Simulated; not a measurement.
Saddle point of C2H5FOS, closed shell (C₂H₄OS (CC(O)=S) + HF → C₂H₄OS (CC(=O)S) + HF; bonds formed: H1–F7, S5–H6; bonds broken: H1–O2, H6–F7), PBE0-D4/def2-TZVP structure:

```
10
angstrom
H -0.6094 -1.7457 0.0455
O -0.9613 -0.6586 0.1665
C 0.0264 0.1082 -0.0014
C -0.2196 1.5704 0.1161
S 1.5870 -0.4647 -0.3474
H 1.0272 -1.8808 -0.2958
F 0.0720 -2.7153 -0.1373
H -0.9880 1.8559 -0.6065
H 0.6837 2.1514 -0.0518
H -0.6177 1.7791 1.1121
```

Energies are electronic, without zero-point energy. Barriers and step energies count from the start structure reached by relaxing down the imaginary mode; all methods use the PBE0-D4 structures, on which another method's saddle can fall below an end. Computed with an electronic-structure code (basis: def2-TZVPP, with def2-QZVPP for the basis limit); correlated methods freeze the cores. B3LYP uses VWN-RPA correlation. Extrapolation: Hartree–Fock as exp(−7.88 √X), correlation as X^−2.97.

```csv
method,barrier (kcal/mol),step energy (kcal/mol)
SPW92,0.55,2.52
PBE-D4,4.73,-0.69
BLYP-D4,6.35,-2.28
r2SCAN-D4,5.96,-0.93
B97M-V,9.88,-1.94
PBE0-D4,8.01,-0.62
B3LYP-D4,8.75,-1.97
r2SCAN0-D4,8.74,-0.71
BHLYP-D4,12.41,-2.22
CAM-B3LYP-D4,8.76,-1.83
wB97X-V,?,-2.17
wB97M-V,?,-1.06
B2PLYP,9.66,-1.88
PBE-QIDH,?,-0.83
RPA on PBE,9.82,-2.28
HF,19.75,-4.71
MP2,10.15,-1.30
CCSD,12.75,-2.56
CCSD(T),11.07,-1.91
```

Fill in the withheld barriers. (Judge from chemistry; the value comes from the calculation.)

By the calculation: wB97M-V 10.51; PBE-QIDH 10.03; wB97X-V 9.37 kcal/mol. Each is the energy of the saddle less that of the start structure, by the same method.

For comparison, the barrier by CCSD(T) at an estimated basis limit (MP2 extrapolated from triple and quadruple zeta, plus CCSD(T) − MP2 in triple zeta) is 11.36 kcal/mol.

The T1 diagnostic stays at or below 0.017.

For scale, one of the runs: CCSD(T)/def2-TZVPP, 236 basis functions, launched by `dft run in.yaml --threads 4 --pin off --events-out ev --progress --plain --max-ram 9574MiB`. The run took 70 s on 4 CPU threads of a Oxide Virtual Turin-like (shared host), with 4.6 GiB of host memory at its peak.
